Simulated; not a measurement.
Breaking the O1–F2 bond in FHO (SMILES OF) (multiplicity 1 held, fragments rigid). Energies count from the point at 1.429 Å.
Geometry at that point (charge 0, multiplicity 1):
```tsv
atom	x (Å)	y (Å)	z (Å)
O	-0.5921	0.3893	0.0000
F	0.6581	-0.3037	0.0000
H	-1.1856	-0.3812	0.0000
```

R- and RO- levels are restricted; in cc, def2 and unpolarised 6-31G sets they are followed outwards from rest. U- levels take the lowest unrestricted solution at each point, which mixes spins at long bonds. Of the coupled-cluster curves, these end over 12 kcal/mol above U-CCSD(T), on another limit or by the restricted method's failure: R-CCSD/cc-pVDZ. Curves can end on different states.

Cores are frozen in the correlated methods.

The values were computed with Gaussian orbitals.

Energies in kcal/mol.

```csv
R (Å),U-MP2/cc-pVDZ,R-CCSD/cc-pVDZ,R-CCSD(T)/cc-pVDZ,R-CCSDT/cc-pVDZ
1.144,57.2,56.9,59.0,59.0
1.286,10.7,10.7,12.0,12.0
1.429,0.0,0.0,0.0,0.0
1.572,31.8,4.4,2.7,2.7
1.715,40.4,14.5,10.3,10.5
1.930,42.9,31.2,21.6,22.9
2.144,43.5,44.8,27.3,31.9
2.502,44.2,58.3,22.5,39.0
2.859,44.4,63.7,9.9,40.9
3.288,44.9,66.0,-2.2,41.3
3.859,45.3,66.9,-9.3,41.3
4.574,45.4,67.1,-10.5,41.3
```

Doubts at one or more of the structures used: a spin-contaminated determinant (U-MP2/cc-pVDZ); a restricted determinant that unrestricted orbitals would lower (R-CCSD/cc-pVDZ, R-CCSD(T)/cc-pVDZ, R-CCSDT/cc-pVDZ); other coupled-cluster roots lie near (R-CCSD/cc-pVDZ, R-CCSD(T)/cc-pVDZ, R-CCSDT/cc-pVDZ); T1 above 0.05 (R-CCSD/cc-pVDZ, R-CCSD(T)/cc-pVDZ, R-CCSDT/cc-pVDZ).
